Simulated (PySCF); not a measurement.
Several orderings of computed values.

Species are written as SMILES; each is one conformer at its optimised geometry, gas phase, non-relativistic unless stated; the electronic structure was computed with PySCF and density fitting.

The conformers computed, where there is a choice (atom-mapped SMILES and torsion angles):
- `[N:1]#[C:2][SiH2:3][OH:4]`: H–O4–Si3–C2 58°
- `[CH3:1][C:2](=[S:3])[c:4]1[cH:5][cH:6][cH:7][n:8][cH:9]1`: C1–C2–C4–C5 -179°
- `[CH:1]#[C:2][SiH:3]([NH2:4])[NH2:5]`: H–N4–Si3–C2 -59°, H–N4–Si3–C2 85°, H–N5–Si3–C2 -28°, H–N5–Si3–C2 -177°
- `[CH:1]1=[CH:2][SiH2:3][C:4]([c:5]2[cH:6][cH:7][cH:8][s:9]2)=[CH:10]1`: Si3–C4–C5–C6 1°
- `[CH2:1]=[CH:2][CH2:3][N:4]=[C:5]([CH3:6])[CH3:7]`: C1–C2–C3–N4 138°, C2–C3–N4–C5 -152°
- `[CH2:1]1[CH2:2][CH:3]([N:4]2[CH2:5][CH2:6]2)[CH2:7]1`: C2–C3–N4–C5 93°
- `[CH2:1]=[CH:2][BH:3][O:4][CH3:5]`: C1–C2–B3–O4 180°, C2–B3–O4–C5 -179°

The conformers of `C[C+]1CCCCC1` and `C#[C][Ge@@H]1[CH2]CC[C@@H](C)[CH2]1` aren't listed.

Question: Rank by lowest triplet excitation (Tamm–Dancoff), highest first (TDA PBE0/def2-SVPD at PBE0-D3(BJ)/def2-SVP geometries).
A. `c1cc[nH+]cc1`
B. `C#C[SiH](N)N`
C. `O[SiH2]C#N`
D. `CC(=S)c1cccnc1`
E. `C[O][Ti]([Br])([Br])[O]C`
F. `[SiH]Br` [singlet]

Answer: C (5.63 eV), B (4.84 eV), A (4.05 eV), E (3.87 eV), D (1.74 eV), F (1.38 eV).

Q: By how much do the two ends of that ranking differ?

A: By 4.25 eV, between `N#C[SiH2]O` and `[SiH]Br` [singlet state].

Question: Rank by electronic spatial extent ⟨r²⟩ about the centre of nuclear charge, lowest first (PBE0/def2-SVPD at PBE0-D3(BJ)/def2-SVP geometries).
A. `CC(=S)C1=CC=CN=C1`
B. `[SiH]Br` [singlet]
C. `C[O][Ti]([Br])([Br])[O]C`
D. `C#C[SiH](N)N`

Answer: B (271 bohr²), D (599 bohr²), A (1486 bohr²), C (2381 bohr²).

Question: Rank by static isotropic polarisability, highest first (CAM-B3LYP/def2-SVPD at PBE0-D3(BJ)/def2-SVP geometries).
A. `C#CF` (C2HF)
B. `C#[C][Ge@@H]1[CH2]CC[C@@H](C)[CH2]1` (C8H14Ge)
C. `C[C+]1CCCCC1` ([C7H13]+)
D. `CC(=NCC=C)C` (C6H11N)
E. `C1=C[SiH2]C(c2cccs2)=C1` (C8H8SSi)

Answer: E (143.3 au), B (119.0 au), D (84.1 au), C (75.5 au), A (23.1 au).

Q: Give the two extremes of that set as polarisability volumes in Å³.

A: `C#CF` (fluoroacetylene): 3.42 Å³; `C1=C[SiH2]C(c2cccs2)=C1`: 21.24 Å³.

Question: Rank by lowest singlet excitation, highest first (TDDFT CAM-B3LYP/def2-SVPD at PBE0-D3(BJ)/def2-SVP geometries).
A. `C#CF` (C2HF)
B. `FB(F)F` (BF3)
C. `C=CCN=C(C)C` (C6H11N)
D. `C[C+]1CCCCC1` ([C7H13]+)
E. `C#[C][Ge@@H]1[CH2]CC[C@@H](C)[CH2]1` (C8H14Ge)
F. `C1(c2cccs2)[SiH2]C=CC=1` (C8H8SSi)
G. `C1CC(N2CC2)C1` (C6H11N)

Answer: B (10.79 eV), A (7.10 eV), G (6.88 eV), E (6.10 eV), C (5.19 eV), D (4.80 eV), F (3.50 eV).

Question: Rank by dipole moment, highest first (PBE0/def2-SVPD at PBE0-D3(BJ)/def2-SVP geometries).
A. `C#C[SiH](N)N`
B. `C[O][Ti]([Br])([Br])[O]C`
C. `C=CBOC`
D. `N#C[SiH2]O`
E. `CC(=S)c1cccnc1`

Answer: B (4.81 D), D (3.05 D), E (1.07 D), C (0.79 D), A (0.50 D).

Q: Give the two extremes of that set in atomic units.

A: `C#C[SiH](N)N`: 0.20 au; `C[O][Ti]([Br])([Br])[O]C`: 1.89 au.

Question: Rank by HOMO–LUMO gap, highest first (CAM-B3LYP/def2-SVPD at PBE0-D3(BJ)/def2-SVP geometries).
A. `C[C+]1CCCCC1` ([C7H13]+)
B. `FB(F)F` (BF3)
C. `C1CC(N2CC2)C1` (C6H11N)
D. `C1=C[SiH2]C(=C1)c1cccs1` (C8H8SSi)
E. `C#CF` (C2HF)
F. `C=CCN=C(C)C` (C6H11N)

Answer: B (14.49 eV), E (10.79 eV), C (9.69 eV), F (9.54 eV), A (8.24 eV), D (6.07 eV).

Wall time of the runs: TDDFT PBE0/def2-SVPD (7 runs, 3 to 16 atoms), 4.4 s to 4.3 min each; TDDFT CAM-B3LYP/def2-SVPD (7 runs, 4 to 23 atoms), 4.4 s to 12 min each. They ran on one thread of various Intel Xeon processors (where recorded). Each time covers all that its run computed. Some hosts were shared with other jobs.
